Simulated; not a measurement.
We consider chalcopyrite CdSnP2, described by r²SCAN (PAW).

Numerical settings: plane-wave cutoff 560 eV, 8×8×8 k mesh, Fermi–Dirac smearing 0.01 eV, scalar-relativistic PAW data made under PBE.

On both sides of the equilibrium volume: at 25.008 Å³/atom the pressure is 1.38 GPa and the direct gap at Γ 0.881 eV; at 26.029 Å³/atom they are -1.23 GPa and 0.686 eV. The fitted bulk modulus is 64.9 GPa.

Problem. Work out the volume deformation potential of this gap and its pressure coefficient, in two ways.

Solution. a_V = dE_g/d ln V = (0.686 − 0.881)/ln(26.029/25.008) = -4.87 eV. Since dP = −B d ln V, dE_g/dP = −a_V/B = 75 meV/GPa. Straight from the pressures: (0.881 − 0.686)/(1.38 − (-1.23)) = 75 meV/GPa. At this level and over this range the gap at Γ widens under pressure.

Spin–orbit coupling is not included.

Note: the relaxation could not lower the start's symmetry, so the cell can be a saddle point above a distorted one; the bulk modulus comes from volumes at which shape and atoms were relaxed.
